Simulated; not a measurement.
Nudged elastic band run: CH$_{6}$BCl

input.yaml

```yaml
crystal:
  periodic: [false, false, false]
  atoms:
    - { symbol: B, position_ang: [-0.21533, 0.493186, 0.224104] }
    - { symbol: Cl, position_ang: [-0.339052, 0.642612, 1.978459] }
    - { symbol: H, position_ang: [0.887052, 0.657554, -0.235518] }
    - { symbol: C, position_ang: [-1.461316, 0.19949, -0.652728] }
    - { symbol: H, position_ang: [-2.379771, -0.026364, -0.093776] }
    - { symbol: H, position_ang: [-1.644634, 1.086188, -1.289416] }
    - { symbol: H, position_ang: [-1.244176, -0.620184, -1.359514] }
    - { symbol: H, position_ang: [0.534364, -2.706722, 0.214215] }
    - { symbol: H, position_ang: [0.506063, -2.396359, 0.909777] }
basis:
  gaussian: { orbitals: cc-pVDZ }
hamiltonian:
  xc: pbe0
  dispersion: d4
neb:
  order_check: false
  images: 7
  f_tol: 0.05
  max_iterations: 60
  final_atoms:
    - { symbol: B, position_ang: [-0.0271626, -0.45227924, -0.4527052] }
    - { symbol: Cl, position_ang: [-0.07783842, -0.20477086, 2.29410177] }
    - { symbol: H, position_ang: [0.94937789, 0.25962361, -0.52606875] }
    - { symbol: C, position_ang: [-1.44579474, 0.09190766, -0.80495829] }
    - { symbol: H, position_ang: [-2.28075143, -0.4846247, -0.37981953] }
    - { symbol: H, position_ang: [-1.59289658, 1.16507015, -0.61307764] }
    - { symbol: H, position_ang: [-1.51605454, -0.03605381, -1.9067431] }
    - { symbol: H, position_ang: [0.15207419, -1.64369831, -0.30593592] }
    - { symbol: H, position_ang: [0.48224623, -1.3657735, 2.39080965] }
  initial_path:
    images:
      - { positions_ang: [[-0.21533, 0.493186, 0.224104], [-0.339052, 0.642612, 1.978459], [0.887052, 0.657554, -0.235518], [-1.461316, 0.19949, -0.652728], [-2.379771, -0.026364, -0.093776], [-1.644634, 1.086188, -1.289416], [-1.244176, -0.620184, -1.359514], [0.534364, -2.706722, 0.214215], [0.506063, -2.396359, 0.909777]] }
      - { positions_ang: [[-0.15885094, 0.36451034, 0.16640731], [-0.24183537, 0.46842414, 2.03452631], [0.92271981, 0.48097743, -0.3317231], [-1.44302108, 0.15929823, -0.68483903], [-2.27897769, -0.23850048, -0.20907024], [-1.72234267, 1.04824093, -1.08016017], [-1.2341714, -0.4405053, -1.48817207], [0.40863181, -2.39059449, 0.27113505], [0.39104754, -2.1224498, 1.01749895]] }
      - { positions_ang: [[-0.10237189, 0.23583468, 0.10871062], [-0.14461874, 0.29423629, 2.09059361], [0.95838761, 0.30440086, -0.4279282], [-1.42472616, 0.11910645, -0.71695006], [-2.17818438, -0.45063697, -0.32436449], [-1.80005134, 1.01029386, -0.87090433], [-1.22416681, -0.26082661, -1.61683014], [0.28289962, -2.07446698, 0.3280551], [0.27603209, -1.8485406, 1.12522089]] }
      - { positions_ang: [[-0.04589283, 0.10715903, 0.05101393], [-0.04740211, 0.12004843, 2.14666092], [0.99405542, 0.12782429, -0.5241333], [-1.40643125, 0.07891468, -0.7490611], [-2.07739107, -0.66277345, -0.43965873], [-1.87776001, 0.97234679, -0.6616485], [-1.21416221, -0.08114791, -1.7454882], [0.15716743, -1.75833947, 0.38497515], [0.16101663, -1.57463139, 1.23294284]] }
      - { positions_ang: [[0.01058622, -0.02151663, -0.00668276], [0.04981452, -0.05413943, 2.20272822], [1.02972322, -0.04875227, -0.6203384], [-1.38813633, 0.03872291, -0.78117213], [-1.97659776, -0.87490993, -0.55495298], [-1.95546868, 0.93439972, -0.45239266], [-1.20415762, 0.09853079, -1.87414627], [0.03143524, -1.44221196, 0.4418952], [0.04600118, -1.30072219, 1.34066479]] }
      - { positions_ang: [[0.00114902, -0.12920728, -0.11818837], [0.01790129, -0.09179728, 2.22557161], [1.00963689, 0.0283417, -0.59677099], [-1.40255093, 0.0520191, -0.78711867], [-2.05263618, -0.77733862, -0.51116961], [-1.86482566, 0.99206733, -0.49256391], [-1.28213185, 0.06488464, -1.88229548], [0.06159497, -1.49258355, 0.25493742], [0.15506244, -1.31698502, 1.603201]] }
      - { positions_ang: [[-0.00828819, -0.23689793, -0.22969398], [-0.01401195, -0.12945514, 2.248415], [0.98955056, 0.10543567, -0.57320358], [-1.41696553, 0.06531529, -0.79306521], [-2.12867459, -0.67976731, -0.46738625], [-1.77418263, 1.04973493, -0.53273515], [-1.36010608, 0.03123849, -1.89044469], [0.09175471, -1.54295514, 0.06797964], [0.2641237, -1.33324785, 1.86573722]] }
      - { positions_ang: [[-0.01772539, -0.34458858, -0.34119959], [-0.04592518, -0.167113, 2.27125838], [0.96946422, 0.18252964, -0.54963616], [-1.43138014, 0.07861147, -0.79901175], [-2.20471301, -0.58219601, -0.42360289], [-1.68353961, 1.10740254, -0.5729064], [-1.43808031, -0.00240766, -1.89859389], [0.12191445, -1.59332673, -0.11897814], [0.37318497, -1.34951068, 2.12827344]] }
      - { positions_ang: [[-0.0271626, -0.45227924, -0.4527052], [-0.07783842, -0.20477086, 2.29410177], [0.94937789, 0.25962361, -0.52606875], [-1.44579474, 0.09190766, -0.80495829], [-2.28075143, -0.4846247, -0.37981953], [-1.59289658, 1.16507015, -0.61307764], [-1.51605454, -0.03605381, -1.9067431], [0.15207419, -1.64369831, -0.30593592], [0.48224623, -1.3657735, 2.39080965]] }
```

Launched with:

```bash
$ dft run input.yaml --threads 1 --pin off --max-ram 2048MiB --backend cpu --events-out ev --progress --plain --runs-dir out
```

Output, in part (warnings, iteration lines, the closing report on the highest movable image, with atoms numbered from 0):

```
NEB end point (image 0): max|allowed force component| = 1.422e-2 eV/Å (the criterion of neb.relax_end_points is 1.000e-2)
NEB end point (image 8): max|allowed force component| = 1.188e-2 eV/Å (the criterion of neb.relax_end_points is 1.000e-2)
NEB iter   1: max|band force component| = 5.565e0 eV/Å  barrier→ = 2.3593 eV  barrier← = 1.5502 eV  Δτ_max = 0.2000 Å  (216 SCF iters)
NEB iter   2: max|band force component| = 1.718e0 eV/Å  barrier→ = 1.4158 eV  barrier← = 0.6067 eV  Δτ_max = 0.2000 Å  (186 SCF iters)
NEB iter   3: max|band force component| = 1.908e0 eV/Å  barrier→ = 1.1048 eV  barrier← = 0.2956 eV  Δτ_max = 0.1007 Å  (190 SCF iters)
NEB iter   4: max|band force component| = 1.422e0 eV/Å  barrier→ = 1.1317 eV  barrier← = 0.3226 eV  Δτ_max = 0.0996 Å  (189 SCF iters)
NEB iter   5: max|band force component| = 7.724e-1 eV/Å  barrier→ = 1.0708 eV  barrier← = 0.2617 eV  Δτ_max = 0.1001 Å  (187 SCF iters)
NEB iter   6: max|band force component| = 4.441e-1 eV/Å  barrier→ = 1.0437 eV  barrier← = 0.2345 eV  CI = image 5  Δτ_max = 0.0678 Å  (182 SCF iters)
NEB iter   7: max|band force component| = 1.251e-1 eV/Å  barrier→ = 1.0337 eV  barrier← = 0.2246 eV  CI = image 5  Δτ_max = 0.0352 Å  (179 SCF iters)
NEB iter   8: max|band force component| = 1.067e-1 eV/Å  barrier→ = 1.0272 eV  barrier← = 0.2181 eV  CI = image 5  Δτ_max = 0.0404 Å  (182 SCF iters)
NEB iter   9: max|band force component| = 6.875e-2 eV/Å  barrier→ = 1.0244 eV  barrier← = 0.2153 eV  CI = image 5  Δτ_max = 0.0334 Å  (185 SCF iters)
NEB iter  10: max|band force component| = 7.915e-2 eV/Å  barrier→ = 1.0241 eV  barrier← = 0.2150 eV  CI = image 5  Δτ_max = 0.0167 Å  (170 SCF iters)
NEB iter  11: max|band force component| = 8.748e-2 eV/Å  barrier→ = 1.0240 eV  barrier← = 0.2149 eV  CI = image 5  Δτ_max = 0.0084 Å  (158 SCF iters)
NEB iter  12: max|band force component| = 4.494e-2 eV/Å  barrier→ = 1.0240 eV  barrier← = 0.2149 eV  CI = image 5  Δτ_max = 0.0000 Å  (314 SCF iters)
Total energy: -14326.72555530 eV, -526.4974531538 hartree
Atom 0 at     0.007293    -0.317027    -0.064312 Å, force     0.005645     0.000709     0.001498 eV/Å
Atom 1 at    -0.161623    -0.108252     2.122286 Å, force    -0.000275     0.001624     0.005350 eV/Å
Atom 2 at     1.033660     0.267673    -0.284805 Å, force    -0.001650    -0.000485    -0.002003 eV/Å
Atom 3 at    -1.391275    -0.000475    -0.691403 Å, force    -0.000912     0.004670     0.004193 eV/Å
Atom 4 at    -2.217781    -0.583312    -0.259346 Å, force    -0.001870    -0.001147    -0.001549 eV/Å
Atom 5 at    -1.633778     1.070164    -0.602487 Å, force     0.000261    -0.001931    -0.001256 eV/Å
Atom 6 at    -1.348547    -0.230847    -1.771297 Å, force     0.000192    -0.002078    -0.002541 eV/Å
Atom 7 at     0.248868    -1.570162     0.087111 Å, force    -0.000712    -0.000325    -0.003342 eV/Å
Atom 8 at     0.106385    -1.198361     1.159856 Å, force    -0.000679    -0.001036    -0.000349 eV/Å
Dipole moment:    -0.055804    -0.199117    -0.168119 e Å
```

The forces met the threshold. A vibrational analysis at the climbing image gives one clearly imaginary mode, 571i cm⁻¹: a first-order saddle point. The orbitals stay closed-shell, which can raise the energy where a bond breaks towards radicals; this wasn't checked here.

Final band (atoms are numbered from 1 in the order of the input):

```tsv
image	path coordinate (Å)	energy (eV)	B1–Cl2 (Å)	H8–H9 (Å)	B1–H8 (Å)
0	0.00	0.00	1.77	0.76	3.29
1	0.56	0.01	1.77	0.76	2.96
2	1.12	0.04	1.77	0.76	2.51
3	1.68	0.19	1.79	0.77	2.02
4	2.24	0.51	1.89	0.82	1.52
5	2.80	1.02	2.20	1.14	1.29
6	3.35	0.86	2.67	1.62	1.23
7	3.90	0.82	2.85	2.16	1.22
8	4.46	0.81	2.76	2.73	1.21
```

Time of the run: 4 min on 1 thread of Arm Neoverse V1 (shared host), peak memory 0.14 GiB.
